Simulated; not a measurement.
The same path of BF2H (4 atoms, charge 0, multiplicity 1) was run twice with different band settings. Lost on the way: B1–F2, B1–H3. Made: F2–H3.

Computed with RKS PBE-D4/def2-SVP.

Relaxed end points:

```xyz
4
Properties=species:S:1:pos:R:3
B 0.313 0.000 0.141
F 0.357 0.000 1.465
H 1.330 0.000 -0.517
F -0.877 0.000 -0.440
```

```xyz
4
Properties=species:S:1:pos:R:3
B -0.059 -0.001 -0.739
F 1.184 0.000 1.501
H 1.325 0.000 0.553
F -1.327 0.000 -0.666
```

Common settings: movable images 9; climbing image yes; spring 5.0 eV/Å²; optimiser quadratic models (default); force threshold 0.05 eV/Å; iteration limit 60; end points relaxed.

| run | start path |
| --- | --- |
| 1 | through a guess of the saddle point |
| 2 | straight line |

What does each run give, and how far can it be trusted?

Run 1: converged after 7 iterations, highest image 4.294 eV above the first end. Neighbouring images differ by up to 1.3 eV, so the band resolves the path poorly. A vibrational analysis at the climbing image gives one clearly imaginary mode, 939i cm⁻¹: a first-order saddle point.
Run 2: converged after 7 iterations, highest image 4.294 eV above the first end. Neighbouring images differ by up to 1.3 eV, so the band resolves the path poorly. Another band between the same ends (9 images) ends at a top of the same energy, where a vibrational analysis finds 1 clearly imaginary mode.
The orbitals stay closed-shell, which can raise the energy where a bond breaks towards radicals; this wasn't checked here.

Wall times: PBE-D4/def2-SVP relaxation (2 runs, 4 atoms), 4.1 to 5.5 s each; PBE-D4/def2-SVP vibrational analysis, 8 s; PBE-D4/def2-SVP path search (2 runs, 4 atoms), 47 to 48 s each. They ran on one thread of Arm Neoverse V1. Launch command: `dft run input.yaml --threads 1 --pin off --max-ram 2048MiB --backend cpu --events-out ev --progress --plain --runs-dir out`. This isn't a like-for-like benchmark. The hosts were shared, and the program was a development build.
